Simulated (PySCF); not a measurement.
**Core-level binding energies of methylisothiocyanate**

Species: methylisothiocyanate, C₂H₃NS.
Cartesian coordinates in Å at the PBE0-D3(BJ)/def2-SVP level; atoms count from 1:
```xyz
7
C2H3NS angstrom
C     -0.9948   -0.0452    0.1298
N      0.4016    0.0275    0.1283
C      1.5815    0.0743    0.1265
S      3.1672    0.1394    0.1244
H     -1.3614   -0.5429   -0.7828
H     -1.4385    0.9628    0.1725
H     -1.3557   -0.6160    1.0009
```

Theory: delta-SCF UKS SCAN, pcX-2 on the ionised atom, pcseg-1 elsewhere, spin-free X2C in PySCF 2.14.0. Binding energies are ΔSCF values: E(core-ionised, relaxed orbitals) − E(ground state) at a fixed geometry, referred to the vacuum level.

List the computed XPS lines with their assignment.

```csv
atom(s),environment,level,binding energy (eV),above the level's lowest (eV),count
C1,N-methyl carbon,C 1s,293.20,+0.01,1
N2,isothiocyanate nitrogen,N 1s,405.75,0.00,1
C3,isothiocyanate carbon,C 1s,293.19,0.00,1
S4,sulfur bonded to C,S 1s,2476.76,0.00,1
```

The 2 C 1s values lie within 0.01 eV of each other; Gaussian lines of 0.5 eV full width would blend them into one maximum.

Express the binding energy of C 1s of C3 in atomic units and per mole.

293.19 eV = 10.7745 Eh = 28289 kJ/mol.

Not every level is listed. Isolated species at its PBE0-D3(BJ)/def2-SVP geometry, gas phase.

The PySCF run behind this (7 atoms in its input) needed 12 s of wall time on one thread of Intel Xeon Platinum 8375C, with a peak memory of 0.36 GiB. The host was shared with other jobs.
